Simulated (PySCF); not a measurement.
The first ionisation energy along the noble gases

Calculated with PySCF 2.14 from differences of total energies of unrestricted determinants, without spin-orbit coupling. Values in eV. The last column holds reference values (NIST; (s) semi-empirical, (t) theoretical, else measured). Unmarked ones compare directly (S terms, centres of terms, or small fine structure); those marked * lie between the lowest fine-structure levels and include a spin-orbit shift.

```tsv
element	configurations	PBE	PBE0	MP2 (valence)	SCS-MP2 (valence)	CCSD (valence and next inner shell)	CCSD(T) (valence)	reference
He (x2c-TZVPPall, spin-free X2C)	1s2 → 1s1	24.449	24.438	24.353	24.533	n/a	24.512	24.587
Ne (x2c-TZVPPall, spin-free X2C)	[Ne] → [He] 2s2 2p5	21.598	21.410	21.517	21.370	21.263	21.304	21.597
Ar (x2c-TZVPPall, spin-free X2C)	[Ar] → [Ne] 3s2 3p5	15.667	15.694	15.671	15.567	15.494	15.530	15.819
Kr (x2c-TZVPPall, spin-free X2C)	[Kr] → [Ar] 3d10 4s2 4p5	14.031	14.080	14.000	13.915	13.896	13.921	14.222
Xe (x2c-TZVPPall, spin-free X2C)	[Xe] → [Kr] 4d10 5s2 5p5	12.384	12.458	12.302	12.232	12.266	12.257	12.565
Rn (x2c-TZVPPall, spin-free X2C)	[Rn] → [Xe] 4f14 5d10 6s2 6p5	11.621	11.682	11.502	11.444	11.489	11.470	10.748 *
```

```json
{"method": "PBE", "elements": "5", "mean error (eV)": "-0.132", "mean absolute error (eV)": "0.133", "largest error (eV)": "-0.190"}
{"method": "PBE0", "elements": "5", "mean error (eV)": "-0.142", "mean absolute error (eV)": "0.142", "largest error (eV)": "-0.187"}
{"method": "MP2 (valence)", "elements": "5", "mean error (eV)": "-0.189", "mean absolute error (eV)": "0.189", "largest error (eV)": "-0.263"}
{"method": "SCS-MP2 (valence)", "elements": "5", "mean error (eV)": "-0.234", "mean absolute error (eV)": "0.234", "largest error (eV)": "-0.333"}
{"method": "CCSD (valence and next inner shell)", "elements": "4", "mean error (eV)": "-0.321", "mean absolute error (eV)": "0.321", "largest error (eV)": "-0.333"}
{"method": "CCSD(T) (valence)", "elements": "5", "mean error (eV)": "-0.253", "mean absolute error (eV)": "0.253", "largest error (eV)": "-0.308"}
```

Errors include the incompleteness of the basis and the frozen core.

"Valence" correlates the outer s and p shells and, in groups 3 to 12 and the f block, the outer d or f shell, open or full, or the next shell where the ion has no valence electron left; the wider scheme adds the next inner shell.
